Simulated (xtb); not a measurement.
The molecule ClF, closed-shell singlet (the spin of the measured ground state).

Seven points along R, fitted to fifth degree in 1/R; most abundant isotopes. In def2 and cc sets the state is the lowest found near the PBE0 minimum, followed along R. The singlet is held restricted.

The values were computed with xtb for the GFN methods. 

Energies at GFN1-xTB:

```
R (Å)     E (hartree)
--------  -----------
1.506172  -9.30993274
1.546661  -9.31750685
1.583910  -9.32210712
1.626018  -9.32502350
1.668126  -9.32592101
1.716713  -9.32490988
1.773397  -9.32153400
```

Task: With a reduced mass of 12.3103 u, find the minimum, the force constant and the constants.

Result: A fifth-degree polynomial in 1/R puts the minimum at r_e = 1.6684 Å with force constant 407 N/m. Then ω_e = (1/2πc)√(k/μ) = 749 cm⁻¹ and B_e = h/(8π²cμr_e²) = 0.4919 cm⁻¹; the cubic and quartic terms give α_e = 0.0031 and ω_e x_e = 3.0 cm⁻¹.
